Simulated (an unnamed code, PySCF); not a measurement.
Molecule: BeH2, charge 0, multiplicity 1. 
Coordinates optimised at B3LYP-D3(BJ)/def2-TZVP (unnamed code):
```
Be
H 1 1.3301
H 1 1.3301 2 180.00
```
Charge 0, spin multiplicity 1.
Unstable Hartree-Fock reference: Be atom.

Wanted: enthalpy of formation at 298 K (from the atomisation energy, B3LYP-D3(BJ)/def2-TZVP harmonic zero-point and thermal terms from PySCF, and the atoms' enthalpies of formation in the G2/97 table; no spin-orbit terms, and no core term in the frozen-core levels), in eV. Cores are frozen in the correlated levels unless marked. Open shells are spin-unrestricted. No spin-orbit coupling. No relativistic terms. Basis-set limits of correlation are two-point, X^-3; Hartree-Fock from the larger set. [CCSD(T)-MP2]/basis is that difference in the basis named.

| level | program | enthalpy of formation at 298 K (eV) |
|---|---|---|
| revPBE-D3(BJ)/def2-TZVPD | unnamed code + dftd3 | 1.80 |
| PBE0-D4/def2-TZVPD | unnamed code + dftd4 | 1.74 |
| PBE0/def2-TZVPD | unnamed code | 1.75 |
| CCSD/def2-SVPD | unnamed code | 2.11 |
| CCSD(T)/def2-SVP | unnamed code | 2.29 |
| RI-MP2/CBS(def2-TZVPP,def2-QZVPP)+[CCSD(T)-MP2]/def2-SVP | unnamed code | 1.88 |
| CCSD(T)/CBS(def2-TZVPPD,def2-QZVPPD) | unnamed code | 1.73 |
